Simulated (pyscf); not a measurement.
## Four-centre exchange: `[SiH3][O][AsH2]` + `[AsH3]` → `[SiH3][O][AsH][AsH2]` + `[H][H]`

Gas phase, singlet surface, charge 0. Bonds broken: As1–H4, As9–H10. Bonds formed: As1–As9, H4–H10. Optimised with ωB97X-D3(BJ)/def2-SVP in PySCF.

Transition state (Å):

```xyz
12

As    -1.4350    -1.2717     1.0315
O     -0.0915    -0.7987    -0.0313
Si     0.2102     0.4910    -1.0425
H     -2.5711    -0.1980     0.0650
H     -0.8328    -2.7137     1.1060
H      0.5740     1.7116    -0.2720
H      1.3511     0.0952    -1.9109
H     -0.9863     0.7837    -1.8865
As    -1.7484     1.3367     2.1483
H     -2.3660     0.6588     0.4601
H     -1.3955     2.5078     1.2357
H     -0.2782     1.0893     2.4523
```

One imaginary mode, 1360i cm⁻¹; descent along it reached the two sides named.

```
bond     change  reactant side (Å)  saddle  product side
-------  ------  -----------------  ------  ------------
As1–H4   breaks              1.530   1.838           3.2
As9–H10  breaks              1.519   1.921           3.9
As1–As9   forms                3.6     2.9         2.415
H4–H10    forms                3.4   0.966         0.761
```

Electronic energies relative to the separated reactants (eV):

```json
[
 {"level": "ωB97X-D3(BJ)/def2-TZVP", "barrier": "2.66", "reaction energy": "-0.30", "reverse barrier": "2.96"},
 {"level": "PBE/def2-TZVP", "barrier": "2.11", "reaction energy": "-0.18", "reverse barrier": "2.29"},
 {"level": "r²SCAN/def2-TZVP", "barrier": "2.31", "reaction energy": "-0.19", "reverse barrier": "2.50"},
 {"level": "B3LYP-D3(BJ)/def2-TZVP", "barrier": "2.35", "reaction energy": "-0.20", "reverse barrier": "2.56"},
 {"level": "PBE0-D3(BJ)/def2-TZVP", "barrier": "2.33", "reaction energy": "-0.18", "reverse barrier": "2.52"},
 {"level": "M06-2X/def2-TZVP", "barrier": "2.59", "reaction energy": "-0.20", "reverse barrier": "2.79"},
 {"level": "ωB97M-D3(BJ)/def2-TZVP", "barrier": "2.71", "reaction energy": "-0.06", "reverse barrier": "2.77"},
 {"level": "HF/def2-TZVP", "barrier": "3.94", "reaction energy": "+0.19", "reverse barrier": "3.74"}
]
```

With ωB97M-D3(BJ)/def2-TZVP energies and thermal terms (ideal gas, 1 atm, RRHO with modes under 100 cm⁻¹ raised to 100, one conformer, R ln 2 for chiral ones without a mode under 150 cm⁻¹), in eV:

```
T (K)   ΔH‡   ΔG‡     ΔH     ΔG
-----  ----  ----  -----  -----
298    2.64  3.13  -0.11   0.00
600    2.67  3.62  -0.04  +0.07
900    2.71  4.08   0.00  +0.12
1200   2.75  4.53  +0.02  +0.15
```

From the product side, H₃Si–O–AsH• + AsH₂• + H₂ lies, by one bond made or cut, 0.78 eV under this saddle at ωB97M-D3(BJ)/def2-TZVP. H₃Si–O–AsH₂ lies 0.46 eV over its isomer HO–SiH₂–AsH₂ (electronic energy, ωB97M-D3(BJ)/def2-TZVP). One saddle was located; it need not be the lowest between these sides. Elements up to Kr have no core potential and no relativistic terms here.
